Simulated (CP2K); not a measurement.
**doublet [C2H4O2]− at 4 levels**

Wanted: a comparison of 4 runs (UHF/3-21G, AM1, DFTB2-UFF, GFN2-xTB) of doublet [C2H4O2]−. 

Program for the calculation: CP2K 2026.2.

2 further runs of the same task are left out: 2 set aside as unsound or not needed.

## 1. The system as given

The species is [C2H4O2]− (8 atoms), meant as a doublet with charge -1. As SMILES of the parent species, `CC(=O)O`. The coordinates come from a PBE0-D4/def2-TZVP relaxation. That shape belongs to the parent species and isn't relaxed for this state.

Bond lengths: C1–C2 1.495 Å, C2–O3 1.200 Å, C2–O4 1.346 Å, C1–H5 1.092 Å, C1–H6 1.092 Å, C1–H7 1.087 Å, O4–H8 0.968 Å. Angles: C1–C2–O3 126.0°, C1–C2–O4 111.6°, O3–C2–O4 122.4°, C2–C1–H5 109.8°, C2–C1–H6 109.8°, C2–C1–H7 109.6°, C2–O4–H8 106.4°, H5–C1–H6 107.3°, H5–C1–H7 110.2°, H6–C1–H7 110.2°.

## 2. A single-point energy at UHF/3-21G (run 1)

run.inp reads:

```
&FORCE_EVAL
   METHOD Quickstep
   &DFT
      BASIS_SET_FILE_NAME ./3_21g.basis
      POTENTIAL_FILE_NAME POTENTIAL
      CHARGE -1
      MULTIPLICITY 2
      UNRESTRICTED_KOHN_SHAM T
      &QS
         METHOD GAPW
         EPS_DEFAULT 1.0E-10
      &END
      # plane-wave cutoff in Ry
      &MGRID
         CUTOFF 280
         REL_CUTOFF 50
         NGRIDS 4
      &END
      &POISSON
         PERIODIC NONE
         POISSON_SOLVER WAVELET
      &END
      &SCF
         SCF_GUESS ATOMIC
         EPS_SCF 1.0E-06
         MAX_SCF 40
         &OT
            MINIMIZER DIIS
            PRECONDITIONER FULL_ALL
         &END
         &OUTER_SCF
            EPS_SCF 1.0E-06
            MAX_SCF 5
         &END
      &END
      # functional
      &XC
         &XC_FUNCTIONAL NONE
         &END
         &HF
            FRACTION 1
            &SCREENING
               EPS_SCHWARZ 1.0E-10
            &END
            &MEMORY
               MAX_MEMORY 1050
            &END
         &END
      &END
      &PRINT
         &MOMENTS
            PERIODIC F
            REFERENCE COM
            MAX_MOMENT 1
         &END
         &MO_CUBES
            NLUMO 5
            NHOMO -1
            WRITE_CUBE F
         &END
         &LOWDIN ON
         &END
         &HIRSHFELD OFF
         &END
      &END
   &END
   # structure
   &SUBSYS
      &CELL
         ABC 13.6 13.6 13.6
         PERIODIC NONE
      &END
      &COORD
         C     -0.014500     0.930100    -0.238800
         C      0.292500    -0.474400     0.172400
         O      1.373300    -0.900900     0.472400
         O     -0.812400    -1.243900     0.171800
         H     -0.453400     0.934500    -1.238300
         H     -0.751800     1.361000     0.441100
         H      0.897000     1.521400    -0.227000
         H     -0.530700    -2.127900     0.446200
      &END
      &TOPOLOGY
         &CENTER_COORDINATES
         &END
      &END
      &KIND C
         BASIS_SET 3-21G
         POTENTIAL ALL
         LEBEDEV_GRID 194
         RADIAL_GRID 100
      &END
      &KIND O
         BASIS_SET 3-21G
         POTENTIAL ALL
         LEBEDEV_GRID 194
         RADIAL_GRID 100
      &END
      &KIND H
         BASIS_SET 3-21G
         POTENTIAL ALL
         LEBEDEV_GRID 194
         RADIAL_GRID 100
      &END
   &END
&END

&GLOBAL
   PROJECT_NAME run
   RUN_TYPE ENERGY
   PRINT_LEVEL MEDIUM
&END
```

The run is started by

```
$ OMP_NUM_THREADS=1 cp2k.psmp -i run.inp -o run.out
```

What it wrote:

```text
CP2K| version string:                                       CP2K version 2026.2
[...]
 GLOBAL| Method name                                                        CP2K
[...]
 GLOBAL| Run type                                                         ENERGY
[...]
 DFT| Spin unrestricted (spin-polarized) Kohn-Sham calculation               UKS
 DFT| Multiplicity                                                             2
[...]
 DFT| Charge                                                                  -1
[...]
 QS| Method:                                                                GAPW
[...]
 QS| Density cutoff [a.u.]:                                                140.0
[...]
 QS| Relative density cutoff [a.u.]:                                        25.0
[...]
                             - Atoms:                                          8
[...]
                             - Spherical basis functions:                     44
[...]
 Number of electrons:                                                         17
[...]
     1 OT DIIS     0.15E+00    2.8     0.17095252      -218.4598983333 -2.18E+02
[...]
     7 OT DIIS     0.15E+00    2.1     0.00000084      -226.3887566773 -7.14E-10
  *** SCF run converged in     7 steps ***
[...]
  Overlap energy of the core charge distribution:               0.00000530155099
  Self energy of the core charge distribution:               -209.68762952931704
  Core Hamiltonian energy:                                    -23.67872269298140
  Hartree energy:                                              65.94699931204946
  Exchange-correlation energy:                                  0.00000000000000
  Hartree-Fock Exchange energy:                               -28.64368895666123
[...]
                     Mulliken Population Analysis
 #  Atom  Element  Kind  Atomic population (alpha,beta) Net charge  Spin moment
       1     C        1         3.206108     3.401811    -0.607919    -0.195703
       2     C        1         3.097287     2.362964     0.539750     0.734323
       3     O        2         4.555501     4.269401    -0.824902     0.286100
       4     O        2         4.392300     4.388688    -0.780988     0.003612
       5     H        3         0.488529     0.406064     0.105407     0.082464
       6     H        3         0.488465     0.406081     0.105454     0.082384
       7     H        3         0.431650     0.422086     0.146264     0.009565
       8     H        3         0.340161     0.342905     0.316934    -0.002744
 # Total charge and spin       17.000000    16.000000    -1.000000     1.000000
[...]
  Dipole moment [Debye]
    X= -0.1742212E+01 Y= -0.7731785E-01 Z= -0.2894571E+00  Total=      1.7677861
[...]
 HOMO - LUMO gap [eV] :   16.125439
 ENERGY| Total FORCE_EVAL ( QS ) energy [hartree]           -226.388756677337909
[...]
```

Run time: 1.8 min. Hardware: 1 thread of Arm Neoverse V1, shared host; peak memory 1.1 GiB.

## 3. The energy at AM1 (run 2)

calc.inp reads:

```
&GLOBAL
  PROJECT_NAME calc
  RUN_TYPE ENERGY
  PRINT_LEVEL MEDIUM
&END GLOBAL
&FORCE_EVAL
  METHOD QUICKSTEP
  &DFT
    CHARGE -1
    MULTIPLICITY 2
    UKS T
    &QS
      METHOD AM1
      EPS_DEFAULT 1.0E-10
      &SE
        &COULOMB
          CUTOFF [angstrom] 50
          RC_RANGE [angstrom] 0
        &END COULOMB
        &EXCHANGE
          CUTOFF [angstrom] 50
          RC_RANGE [angstrom] 0
        &END EXCHANGE
      &END SE
    &END QS
    &POISSON
      PERIODIC NONE
      POISSON_SOLVER ANALYTIC
    &END POISSON
    &SCF
      SCF_GUESS ATOMIC
      EPS_SCF 1.0E-07
      MAX_SCF 80
      ADDED_MOS 4
      &DIAGONALIZATION
        ALGORITHM STANDARD
      &END DIAGONALIZATION
      &MIXING
        METHOD DIRECT_P_MIXING
        ALPHA 0.4
      &END MIXING
    &END SCF
    &PRINT
      &MOMENTS
        PERIODIC F
        REFERENCE COM
        MAX_MOMENT 1
      &END MOMENTS
      &MO ON
        ENERGIES T
        OCCUPATION_NUMBERS T
        NDIGITS 6
        &EACH
          QS_SCF 0
        &END EACH
        ADD_LAST NUMERIC
      &END MO
      &HIRSHFELD OFF
      &END HIRSHFELD
    &END PRINT
  &END DFT
  &SUBSYS
    &CELL
      ABC 10.2 11.6 9.7
      PERIODIC NONE
    &END CELL
    &COORD
      C      4.805050     7.033350     4.994150
      C      5.112050     5.628850     5.405350
      O      6.192850     5.202350     5.705350
      O      4.007150     4.859350     5.404750
      H      4.366150     7.037750     3.994650
      H      4.067750     7.464250     5.674050
      H      5.716550     7.624650     5.005950
      H      4.288850     3.975350     5.679150
    &END COORD
  &END SUBSYS
&END FORCE_EVAL
```

The run is started by

```
$ OMP_NUM_THREADS=1 cp2k.psmp calc.inp > calc.out
```

What it wrote:

```text
CP2K| version string:                                       CP2K version 2026.2
[...]
 GLOBAL| Method name                                                        CP2K
[...]
 GLOBAL| Run type                                                         ENERGY
[...]
                             - Atoms:                                          8
[...]
                             - Spherical basis functions:                     20
[...]
 Number of electrons:                                                         13
[...]
     1 P_Mix/Diag. 0.40E+00    0.0     0.39055681       -28.8733909802 -2.89E+01
[...]
    26 DIIS/Diag.  0.12E-06    0.0     0.00000008       -34.9827763391 -3.13E-13
  *** SCF run converged in    26 steps ***
  Core-core repulsion energy [eV]:                           1591.13867014974221
  Core Hamiltonian energy [eV]:                             -1590.13076011288103
  Two-electron integral energy [eV]:                        -1905.87533073442796
  Electronic energy [eV]:                                   -2543.06842548009536
  Total energy [eV]:                                         -951.92975533035303
  Atomic reference energy [eV]:                               948.44018885249727
  Heat of formation [kcal/mol]:                               -80.47132105091215
[...]
 SE_DIPOLE| Moment [Debye]          2.00942100      -0.90149492       0.58558366
 SE_DIPOLE| Derivative [a.u.]       0.00000000       0.00000000       0.00000000
 ENERGY| Total FORCE_EVAL ( QS ) energy [hartree]            -34.982776339065005
[...]
```

It took 0.33 s on 1 thread of Arm Neoverse V1, shared host.

## 4. The energy at DFTB2-UFF (run 3)

gas.inp reads:

```
&GLOBAL
 PROJECT gas
 RUN_TYPE ENERGY
 PRINT_LEVEL MEDIUM
&END

&FORCE_EVAL
 METHOD Quickstep
 &DFT
  CHARGE -1
  MULTIPLICITY 2
  LSD T
  &QS
   METHOD DFTB
   EPS_DEFAULT 1.0E-10
   &DFTB
    SELF_CONSISTENT T
    DISPERSION T
    &PARAMETER
     PARAM_FILE_PATH DFTB/scc
     PARAM_FILE_NAME scc_parameter
     UFF_FORCE_FIELD uff_table
    &END
   &END
  &END
  ! cluster boundary conditions
  &POISSON
   PERIODIC NONE
   POISSON_SOLVER ANALYTIC
  &END
  ! self-consistent field
  &SCF
   SCF_GUESS ATOMIC
   EPS_SCF 1.0E-06
   MAX_SCF 40
   &OT
    MINIMIZER DIIS
    PRECONDITIONER FULL_ALL
   &END
   &OUTER_SCF
    EPS_SCF 1.0E-06
    MAX_SCF 10
   &END
  &END
  ! extra output
  &PRINT
   &MOMENTS
    PERIODIC F
    REFERENCE COM
    MAX_MOMENT 1
   &END
   &MO_CUBES
    NLUMO 5
    NHOMO -1
    WRITE_CUBE F
   &END
   &HIRSHFELD OFF
   &END
  &END
 &END
 ! structure
 &SUBSYS
  ! vacuum box
  &CELL
   ABC 12.2 13.6 11.7
   PERIODIC NONE
  &END
  &COORD
   C     -0.014500     0.930100    -0.238800
   C      0.292500    -0.474400     0.172400
   O      1.373300    -0.900900     0.472400
   O     -0.812400    -1.243900     0.171800
   H     -0.453400     0.934500    -1.238300
   H     -0.751800     1.361000     0.441100
   H      0.897000     1.521400    -0.227000
   H     -0.530700    -2.127900     0.446200
  &END
  &TOPOLOGY
   &CENTER_COORDINATES
   &END
  &END
 &END
&END
```

The run is started by

```
$ OMP_NUM_THREADS=1 cp2k.psmp gas.inp > gas.out
```

What it wrote:

```text
CP2K| version string:                                       CP2K version 2026.2
[...]
 GLOBAL| Method name                                                        CP2K
[...]
 GLOBAL| Run type                                                         ENERGY
[...]
                             - Atoms:                                          8
[...]
                             - Spherical basis functions:                     20
[...]
 Number of electrons:                                                         13
[...]
     1 OT DIIS     0.15E+00    0.0     0.17788506        -8.1752701051 -8.18E+00
[...]
    33 OT DIIS     0.15E+00    0.0     0.00000079       -11.4086842749 -7.37E-11
  *** SCF run converged in    33 steps ***
[...]
 TB_DIPOLE| Moment [Debye]         -2.09565764      -0.14375689      -0.33509475
 TB_DIPOLE| Derivative [a.u.]       0.00000000       0.00000000       0.00000000
 *** WARNING in qs_scf_post_tb.F:608 :: Printing of MO cube files not ***
 *** implemented for TB methods.                                      ***
 ENERGY| Total FORCE_EVAL ( QS ) energy [hartree]            -11.408684274896489
[...]
```

Run time: 0.86 s. Hardware: 1 thread of Arm Neoverse V1, shared host.

## 5. The energy at GFN2-xTB (run 4)

gas.inp reads:

```
&global
 project gas
 run_type ENERGY
 print_level MEDIUM
&end global

&force_eval
 method QUICKSTEP
 &dft
  charge -1
  multiplicity 2
  uks T
  &qs
   method XTB
   eps_default 1.0E-10
   &xtb
    gfn_type TBLITE
    &tblite
     method GFN2
    &end tblite
    check_atomic_charges F
   &end xtb
  &end qs
  &poisson
   periodic NONE
   poisson_solver ANALYTIC
  &end poisson
  &scf
   scf_guess ATOMIC
   eps_scf 1.0E-07
   max_scf 150
   added_mos 2
   &diagonalization
    algorithm STANDARD
   &end diagonalization
   &mixing
    method DIRECT_P_MIXING
    alpha 0.4
   &end mixing
   &smear ON
    method FERMI_DIRAC
    electronic_temperature [K] 300
    fixed_magnetic_moment 1.0
   &end smear
  &end scf
  &print
   &moments
    periodic F
    reference COM
    max_moment 1
   &end moments
   &mo ON
    energies T
    occupation_numbers T
    ndigits 6
    &each
     qs_scf 0
    &end each
    add_last NUMERIC
   &end mo
   &hirshfeld OFF
   &end hirshfeld
  &end print
 &end dft
 &subsys
  &cell
   abc 10.2 11.6 9.7
   periodic NONE
  &end cell
  &coord
   C     -0.014500     0.930100    -0.238800
   C      0.292500    -0.474400     0.172400
   O      1.373300    -0.900900     0.472400
   O     -0.812400    -1.243900     0.171800
   H     -0.453400     0.934500    -1.238300
   H     -0.751800     1.361000     0.441100
   H      0.897000     1.521400    -0.227000
   H     -0.530700    -2.127900     0.446200
  &end coord
  &topology
   &center_coordinates
   &end center_coordinates
  &end topology
 &end subsys
&end force_eval
```

The run is started by

```
$ OMP_NUM_THREADS=1 cp2k.psmp -i gas.inp > gas.out 2>&1
```

What it wrote:

```text
CP2K| version string:                                       CP2K version 2026.2
[...]
 GLOBAL| Method name                                                        CP2K
[...]
 GLOBAL| Run type                                                         ENERGY
[...]
                             - Atoms:                                          8
[...]
                             - Spherical basis functions:                     20
[...]
 Number of electrons:                                                         13
[...]
  *** SCF run converged in    14 steps ***
[...]
  Fermi energy:                                                 0.17364144784130
[...]
 TB_DIPOLE| Moment [Debye]         -1.93983562       0.14978888      -0.38203384
 TB_DIPOLE| Derivative [a.u.]       0.00000000       0.00000000       0.00000000
[...]
 ENERGY| Total FORCE_EVAL ( QS ) energy [hartree]            -14.542114492925254
[...]
```

Run time: 0.32 s. Hardware: 1 thread of Arm Neoverse V1, shared host.

## 6. Overview of the runs

| run | level | scheme | SCF convergence threshold | energy (Eh) | HOMO energy (eV) | LUMO energy (eV) | wall time |
| --- | --- | --- | --- | --- | --- | --- | --- |
| 1 | UHF/3-21G | GAPW | 1e-06 | -226.388757 | 2.73 | 13.13 | 1.8 min |
| 2 | AM1 | – | 1e-07 | -34.982776 | 0.48 | 9.37 | 0.33 s |
| 3 | DFTB2-UFF | – | 1e-06 | -11.408684 | – | – | 0.86 s |
| 4 | GFN2-xTB | – | 1e-07 | -14.542114 | 2.02 | 2.66 | 0.32 s |

## 7. Results

```
                                 quantity         value
                      run 4: total energy  -14.54211 Eh
run 4: HOMO energy (highest over α and β)       2.02 eV
 run 4: LUMO energy (lowest over α and β)       2.66 eV
```

What this shows: In run 1 the HOMO lies above zero, so the outermost electron may be held by the basis alone. Force-field and semi-empirical energies have zeros of their own, so their totals don't compare. All runs together took 1.8 min, the longest 1.8 min.
